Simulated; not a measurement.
Ideal-gas functions of BH$_{5}$NSi (`B[N][SiH3]`) radical at 800 K and 1 bar, from a frequency run at PBE0-D4/def2-TZVP.

Molar mass 57.94 g/mol, point group Cs (symmetry number 1), electronic degeneracy 2, moments of inertia 8.138, 104.049, 106.252 u Å². Harmonic wavenumbers (cm⁻¹, unscaled): 53, 132, 145, 627, 669, 695, 746, 918, 923, 931, 962, 1078, 1505, 2213, 2233, 2234, 2484, 2538.

Use S(trans) = R[1.5 ln M + 2.5 ln T − 1.1517]; rotational temperatures θ = 24.2544 K / I; S(rot) = R[ln(√π/σ · √(T³/θAθBθC)) + 1.5]; for each mode x = 1.438777 ν̃/T, S = R[x/(eˣ − 1) − ln(1 − e⁻ˣ)] and H = RT x/(eˣ − 1); 1 cm⁻¹ = 0.0119627 kJ/mol; R = 8.31446 J/(mol·K).

By hand: the entropy, in J/(mol·K).

Translation 180.0. Rotation: θ = 2.9804, 0.2331, 0.2283 K, giving 108.3. Vibration, mode by mode: 27.86, 20.29, 19.51, 7.74, 7.26, 6.98, 6.47, 5.03, 4.99, 4.94, 4.72, 4.00, 2.18, 0.79, 0.76, 0.76, 0.53, 0.49, in all 125.3. Electronic 5.8. Sum 419.4 J/(mol·K).

By hand: H − E and G − E in kJ/mol, counted from the electronic energy.

Zero-point energy ½ × 21086 × 0.0119627 = 126.1; thermal vibration 47.4; translation, rotation and pV give 4 RT = 26.6. H − E = 200.1 kJ/mol, and G − E = 200.1 − 800 × 419.4/1000 = -135.4 kJ/mol.

Vibration gives 30 % of the entropy, 67.7 J/(mol·K) of it from the modes under 150 cm⁻¹: soft modes count most, and the harmonic formula is weakest for them.

Wall-clock times of runs on this molecule (8 atoms): PBE0-D4/def2-TZVP relaxation, 45 s; PBE0-D4/def2-TZVP vibrational analysis, 49 s. They ran on 2 threads (processor not recorded). The program was a development build.
